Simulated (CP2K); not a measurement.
# C3H8NO (SMILES CCO[CH]N) at MNDOD

Aim: the vertical electron affinity of C3H8NO at MNDOD, from 2 runs. 

Program for the calculation: CP2K 2026.2.

## 1. Starting point

The species is C3H8NO (13 atoms), meant as a doublet with charge 0. As SMILES, `CCO[CH]N`. Geometry: relaxed at GFN2-xTB. This is one conformer, not always the lowest.

Bond lengths: C1–C2 1.528 Å, C2–O3 1.409 Å, O3–C4 1.388 Å, C4–N5 1.390 Å, C1–H6 1.086 Å, C1–H7 1.087 Å, C1–H8 1.087 Å, C2–H9 1.098 Å, C2–H10 1.094 Å, C4–H11 1.080 Å, N5–H12 1.016 Å, N5–H13 1.012 Å. Some angles: C1–C2–O3 112.9°, C2–O3–C4 115.6°, O3–C4–N5 114.9°, C1–C2–H9 110.0°, C1–C2–H10 109.7°, O3–C2–H9 110.0°, O3–C2–H10 105.2°, C2–C1–H6 109.6°, C2–C1–H7 110.8°, C2–C1–H8 110.0°.

## 2. A single-point energy at MNDOD

molecule.xyz

```xyz
13

C     -1.460230     0.977360     0.592450
C      0.044290     0.865760     0.834610
O      0.565590    -0.394670     0.480370
C      0.820860    -0.580800    -0.871160
N      1.565790    -1.714670    -1.175110
H     -1.821740     1.926840     0.977490
H     -1.685920     0.923800    -0.469950
H     -1.979280     0.167800     1.100200
H      0.572730     1.657430     0.286660
H      0.255020     0.973570     1.902730
H      0.070990    -0.264130    -1.581340
H      1.097760    -2.415770    -1.743000
H      1.954140    -2.122520    -0.333960
```

qs.inp

```
&GLOBAL
  PROJECT_NAME qs
  RUN_TYPE ENERGY
  PRINT_LEVEL MEDIUM
&END

&FORCE_EVAL
  METHOD QS
  &DFT
    MULTIPLICITY 2
    UKS T
    &QS
      METHOD MNDOD
      EPS_DEFAULT 1.0E-10
      &SE
        &COULOMB
          CUTOFF [angstrom] 50
          RC_RANGE [angstrom] 0
        &END
        &EXCHANGE
          CUTOFF [angstrom] 50
          RC_RANGE [angstrom] 0
        &END
      &END
    &END
    # cluster boundary conditions
    &POISSON
      PERIODIC NONE
      POISSON_SOLVER ANALYTIC
    &END
    # self-consistent field
    &SCF
      SCF_GUESS ATOMIC
      EPS_SCF 1.0E-06
      MAX_SCF 30
      &OT
        MINIMIZER DIIS
        PRECONDITIONER FULL_ALL
      &END
      &OUTER_SCF
        EPS_SCF 1.0E-06
        MAX_SCF 5
      &END
    &END
    # extra output
    &PRINT
      &MOMENTS
        PERIODIC F
        REFERENCE COM
        MAX_MOMENT 1
      &END
      &MO_CUBES
        NLUMO 1
        NHOMO -1
        WRITE_CUBE F
      &END
      &HIRSHFELD OFF
      &END
    &END
  &END
  &SUBSYS
    # vacuum box
    &CELL
      ABC 15.9 16.3 15.6
      PERIODIC NONE
    &END
    &TOPOLOGY
      COORD_FILE_NAME molecule.xyz
      COORD_FILE_FORMAT XYZ
      &CENTER_COORDINATES
      &END
    &END
  &END
&END
```

Started as:

```console
OMP_NUM_THREADS=1 cp2k.psmp -i qs.inp > qs.out 2>&1
```

Standard output:

```text
CP2K| version string:                                       CP2K version 2026.2
[...]
 GLOBAL| Method name                                                        CP2K
[...]
 GLOBAL| Run type                                                         ENERGY
[...]
                             - Atoms:                                         13
[...]
                             - Spherical basis functions:                     28
[...]
 Number of electrons:                                                         16
[...]
     1 OT DIIS     0.15E+00    0.0     0.19212968       -30.3975127509 -3.04E+01
[...]
    12 OT DIIS     0.15E+00    0.0     0.00000048       -37.7115803933 -7.19E-10
  *** SCF run converged in    12 steps ***
  Core-core repulsion energy [eV]:                           2491.96125897074262
  Core Hamiltonian energy [eV]:                             -1618.96365106927828
  Two-electron integral energy [eV]:                        -3798.36379564439358
  Electronic energy [eV]:                                   -3518.14554889147485
  Total energy [eV]:                                        -1026.18428992073245
  Atomic reference energy [eV]:                              1024.97592347017394
  Heat of formation [kcal/mol]:                               -27.86559453934880
[...]
 SE_DIPOLE| Moment [Debye]          1.66017617       0.00162535       0.06048255
 SE_DIPOLE| Derivative [a.u.]       0.00000000       0.00000000       0.00000000
 *** WARNING in qs_scf_post_se.F:140 :: Printing of MO cube files not ***
 *** implemented for Semi-Empirical method.                           ***
 ENERGY| Total FORCE_EVAL ( QS ) energy [hartree]            -37.711580393346445
[...]
```

It took 2.4 s on 1 thread of AMD EPYC 7R43 (Zen 3), shared host; peak memory 0.18 GiB.

## 3. The singlet anion at the same level

molecule.xyz is that of step 2.

calc.inp

```
&GLOBAL
  PROJECT calc
  RUN_TYPE ENERGY
  PRINT_LEVEL MEDIUM
&END GLOBAL
&FORCE_EVAL
  METHOD QS
  &DFT
    CHARGE -1
    MULTIPLICITY 1
    &QS
      METHOD MNDOD
      EPS_DEFAULT 1.0E-10
      &SE
        &COULOMB
          CUTOFF [angstrom] 50
          RC_RANGE [angstrom] 0
        &END COULOMB
        &EXCHANGE
          CUTOFF [angstrom] 50
          RC_RANGE [angstrom] 0
        &END EXCHANGE
      &END SE
    &END QS
    &POISSON
      PERIODIC NONE
      POISSON_SOLVER ANALYTIC
    &END POISSON
    &SCF
      SCF_GUESS ATOMIC
      EPS_SCF 1.0E-06
      MAX_SCF 40
      &OT ON
        MINIMIZER DIIS
        PRECONDITIONER FULL_ALL
      &END OT
      &OUTER_SCF
        EPS_SCF 1.0E-06
        MAX_SCF 5
      &END OUTER_SCF
    &END SCF
    &PRINT
      &MOMENTS
        PERIODIC F
        REFERENCE COM
        MAX_MOMENT 1
      &END MOMENTS
      &MO_CUBES
        NLUMO 5
        NHOMO -1
        WRITE_CUBE F
      &END MO_CUBES
      &HIRSHFELD OFF
      &END HIRSHFELD
    &END PRINT
  &END DFT
  &SUBSYS
    &CELL
      ABC [angstrom] 15.9 16.3 15.6
      PERIODIC NONE
    &END CELL
    &TOPOLOGY
      COORD_FILE_NAME molecule.xyz
      COORD_FILE_FORMAT XYZ
      &CENTER_COORDINATES
      &END CENTER_COORDINATES
    &END TOPOLOGY
  &END SUBSYS
&END FORCE_EVAL
```

Started as:

```console
OMP_NUM_THREADS=1 cp2k.psmp -i calc.inp > calc.out 2>&1
```

Standard output:

```text
CP2K| version string:                                       CP2K version 2026.2
[...]
 GLOBAL| Method name                                                        CP2K
[...]
 GLOBAL| Run type                                                         ENERGY
[...]
                             - Atoms:                                         13
[...]
                             - Spherical basis functions:                     28
[...]
 Number of electrons:                                                         32
[...]
     1 OT DIIS     0.15E+00    0.0     0.37284007       -30.4337999327 -3.04E+01
[...]
    10 OT DIIS     0.15E+00    0.0     0.00000057       -37.6767053000 -1.15E-10
  *** SCF run converged in    10 steps ***
  Core-core repulsion energy [eV]:                           2491.96125897074262
  Core Hamiltonian energy [eV]:                             -1641.61132435010904
  Two-electron integral energy [eV]:                        -3751.17044997853827
  Electronic energy [eV]:                                   -3517.19654933937773
  Total energy [eV]:                                        -1025.23529036863533
  Atomic reference energy [eV]:                              1024.97592347017394
  Heat of formation [kcal/mol]:                                -5.98114324186372
[...]
 SE_DIPOLE| Moment [Debye]          4.22568912      -1.93906290      -3.34554297
 SE_DIPOLE| Derivative [a.u.]       0.00000000       0.00000000       0.00000000
 *** WARNING in qs_scf_post_se.F:140 :: Printing of MO cube files not ***
 *** implemented for Semi-Empirical method.                           ***
 ENERGY| Total FORCE_EVAL ( QS ) energy [hartree]            -37.676705299999497
[...]
```

Wall time 2 s (1 thread of AMD EPYC 7R43 (Zen 3), shared host); peak memory 0.18 GiB.

## 4. Results

At MNDOD:

| quantity | value |
| --- | --- |
| doublet C3H8NO: total energy | -37.71158 Eh |
| doublet C3H8NO: dipole moment | 1.66 D |
| doublet C3H8NO: heat of formation | -27.9 kcal/mol |
| singlet anion: total energy | -37.67671 Eh |
| singlet anion: heat of formation | -6.0 kcal/mol |
| vertical electron affinity (to the singlet anion) | -0.949 eV |

What this shows: The anion lies 0.95 eV (21.9 kcal/mol) above the neutral: the electron isn't bound at this level. Mulliken charges (doublet C3H8NO) run from -0.30 on O3 to +0.16 on C2. Mulliken charges (singlet anion) run from -0.55 on C4 to +0.20 on C2.
